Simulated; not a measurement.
**Molecular dynamics of H4SSi**

input.yaml

```yaml
crystal:
  periodic: [false, false, false]
  atoms:
    - { symbol: Si, position_ang: [-0.9772, -0.1791, 0.2761] }
    - { symbol: S, position_ang: [1.3279, 0.6839, -0.2878] }
    - { symbol: H, position_ang: [0.6674, -0.1708, 1.1534] }
    - { symbol: H, position_ang: [-1.2783, -0.9557, -0.9169] }
    - { symbol: H, position_ang: [-1.6578, 1.1033, 0.2998] }
    - { symbol: H, position_ang: [1.918, -0.4816, -0.5245] }
magnetization:
  spin_polarized: true
basis:
  gaussian: { orbitals: def2-SVP }
hamiltonian:
  xc: b3lyp
  dispersion: d4
md:
  timestep: 0.5
  n_steps: 150
  ensemble: nve
  temperature: 100.0
  initial_velocities: maxwell_boltzmann
  seed: 974861
```

Launched with:

```bash
$ dft run input.yaml --threads 1 --pin off --max-ram 2048MiB --backend cpu --events-out ev --progress --plain --runs-dir out
```

It starts from a rough guess of a transition structure, not a stationary point.

Output, in part (step lines, the closing report, with atoms numbered from 0):

```
md step     0: t =     0.00 fs  T =   100.0 K  F+E_penalty+E_count = -18771.02236264 eV  E_kin = 0.051704 eV  conserved = -18770.97065864 eV  (34 SCF iters)
md step     1: t =     0.50 fs  T =    99.0 K  F+E_penalty+E_count = -18771.02181856 eV  E_kin = 0.051184 eV  conserved = -18770.97063489 eV  (26 SCF iters)
md step     2: t =     1.00 fs  T =   123.3 K  F+E_penalty+E_count = -18771.03445657 eV  E_kin = 0.063776 eV  conserved = -18770.97068089 eV  (26 SCF iters)
md step     3: t =     1.50 fs  T =   171.7 K  F+E_penalty+E_count = -18771.05954731 eV  E_kin = 0.088755 eV  conserved = -18770.97079276 eV  (26 SCF iters)
md step     4: t =     2.00 fs  T =   240.5 K  F+E_penalty+E_count = -18771.09532161 eV  E_kin = 0.124367 eV  conserved = -18770.97095456 eV  (27 SCF iters)
md step     5: t =     2.50 fs  T =   325.1 K  F+E_penalty+E_count = -18771.13922466 eV  E_kin = 0.168081 eV  conserved = -18770.97114355 eV  (27 SCF iters)
[... lines left out ...]
Total energy: -18772.66566524 eV, -689.8827386276 hartree
Atom 0 at    -0.895617    -0.144853     0.218779 Å, force     0.446857    -1.214645     0.993924 eV/Å
Atom 1 at     1.328885     0.701515    -0.290957 Å, force    -2.647717    -0.650946    -0.012709 eV/Å
Atom 2 at    -0.587220    -0.786695     1.549302 Å, force     0.288614    -0.162044    -0.297607 eV/Å
Atom 3 at    -1.710811    -1.444615    -0.477245 Å, force     1.243203     1.951957     0.145365 eV/Å
Atom 4 at    -1.851302     0.834570     0.813166 Å, force    -0.044443     0.453743    -0.830947 eV/Å
Atom 5 at     1.494227    -0.622507    -0.175957 Å, force     0.713486    -0.378065     0.001974 eV/Å
Dipole moment:    -0.129260    -0.149940    -0.061630 e Å
```

The steps, from the saved trajectory:

```json
{"time (fs)": "0.0", "T (K)": "100", "potential energy less start (eV)": "0.000", "conserved less start (meV/atom)": "0.00"}
{"time (fs)": "2.5", "T (K)": "325", "potential energy less start (eV)": "-0.117", "conserved less start (meV/atom)": "-0.08"}
{"time (fs)": "5.0", "T (K)": "799", "potential energy less start (eV)": "-0.363", "conserved less start (meV/atom)": "-0.21"}
{"time (fs)": "7.5", "T (K)": "976", "potential energy less start (eV)": "-0.455", "conserved less start (meV/atom)": "-0.39"}
{"time (fs)": "10.0", "T (K)": "1244", "potential energy less start (eV)": "-0.589", "conserved less start (meV/atom)": "0.34"}
{"time (fs)": "12.5", "T (K)": "2967", "potential energy less start (eV)": "-1.487", "conserved less start (meV/atom)": "-0.84"}
{"time (fs)": "15.0", "T (K)": "3264", "potential energy less start (eV)": "-1.638", "conserved less start (meV/atom)": "-0.32"}
{"time (fs)": "17.5", "T (K)": "3203", "potential energy less start (eV)": "-1.606", "conserved less start (meV/atom)": "-0.33"}
{"time (fs)": "20.0", "T (K)": "2993", "potential energy less start (eV)": "-1.497", "conserved less start (meV/atom)": "-0.18"}
{"time (fs)": "22.5", "T (K)": "3154", "potential energy less start (eV)": "-1.580", "conserved less start (meV/atom)": "-0.20"}
{"time (fs)": "25.0", "T (K)": "3547", "potential energy less start (eV)": "-1.785", "conserved less start (meV/atom)": "-0.46"}
{"time (fs)": "27.5", "T (K)": "3267", "potential energy less start (eV)": "-1.641", "conserved less start (meV/atom)": "-0.58"}
{"time (fs)": "30.0", "T (K)": "2273", "potential energy less start (eV)": "-1.123", "conserved less start (meV/atom)": "0.10"}
{"time (fs)": "32.5", "T (K)": "2631", "potential energy less start (eV)": "-1.311", "conserved less start (meV/atom)": "-0.39"}
{"time (fs)": "35.0", "T (K)": "3019", "potential energy less start (eV)": "-1.512", "conserved less start (meV/atom)": "-0.53"}
{"time (fs)": "37.5", "T (K)": "2541", "potential energy less start (eV)": "-1.263", "conserved less start (meV/atom)": "-0.20"}
{"time (fs)": "40.0", "T (K)": "2338", "potential energy less start (eV)": "-1.158", "conserved less start (meV/atom)": "-0.18"}
{"time (fs)": "42.5", "T (K)": "2495", "potential energy less start (eV)": "-1.241", "conserved less start (meV/atom)": "-0.46"}
{"time (fs)": "45.0", "T (K)": "2214", "potential energy less start (eV)": "-1.094", "conserved less start (meV/atom)": "-0.10"}
{"time (fs)": "47.5", "T (K)": "2700", "potential energy less start (eV)": "-1.346", "conserved less start (meV/atom)": "-0.21"}
{"time (fs)": "50.0", "T (K)": "3502", "potential energy less start (eV)": "-1.763", "conserved less start (meV/atom)": "-0.59"}
{"time (fs)": "52.5", "T (K)": "3289", "potential energy less start (eV)": "-1.650", "conserved less start (meV/atom)": "-0.23"}
{"time (fs)": "55.0", "T (K)": "3243", "potential energy less start (eV)": "-1.626", "conserved less start (meV/atom)": "-0.12"}
{"time (fs)": "57.5", "T (K)": "3846", "potential energy less start (eV)": "-1.939", "conserved less start (meV/atom)": "-0.32"}
{"time (fs)": "60.0", "T (K)": "4214", "potential energy less start (eV)": "-2.131", "conserved less start (meV/atom)": "-0.74"}
{"time (fs)": "62.5", "T (K)": "2981", "potential energy less start (eV)": "-1.491", "conserved less start (meV/atom)": "-0.29"}
{"time (fs)": "65.0", "T (K)": "1700", "potential energy less start (eV)": "-0.828", "conserved less start (meV/atom)": "-0.05"}
{"time (fs)": "67.5", "T (K)": "1351", "potential energy less start (eV)": "-0.648", "conserved less start (meV/atom)": "-0.23"}
{"time (fs)": "70.0", "T (K)": "1337", "potential energy less start (eV)": "-0.640", "conserved less start (meV/atom)": "-0.05"}
{"time (fs)": "72.5", "T (K)": "2098", "potential energy less start (eV)": "-1.034", "conserved less start (meV/atom)": "-0.14"}
{"time (fs)": "75.0", "T (K)": "3273", "potential energy less start (eV)": "-1.643", "conserved less start (meV/atom)": "-0.41"}
```

The run went to its last step. The conserved energy stayed within 0.84 meV per atom of its start (net change -0.41 meV per atom), so the integration is sound. The system heated up, since it started high on the potential surface and ran downhill. A run of 0.075 ps of so small a system gives no equilibrium averages. The orbitals stay closed-shell, which can raise the energy where a bond breaks towards radicals; this wasn't checked here.

The step under study would form S2–H3 and break Si1–S2, Si1–H3. These pairs go: S2–H3 1.80 → 3.05 Å, Si1–S2 2.53 → 2.43 Å, Si1–H3 1.86 → 1.51 Å. In the last frame they stand as before the step (other bonds may differ from the relaxed reactants and products). It ends as one piece, H4SSi. Pairs count as bonded within 1.25 times the sum of covalent radii (0.12 Å more for H–H).

Last frame:

```xyz
6
Properties=species:S:1:pos:R:3
Si -0.896 -0.145 0.219
S 1.329 0.702 -0.291
H -0.587 -0.787 1.549
H -1.711 -1.445 -0.477
H -1.851 0.835 0.813
H 1.494 -0.623 -0.176
```

Time of the run: 4.8 min on 1 thread of Arm Neoverse V1 (shared host), peak memory 0.13 GiB.
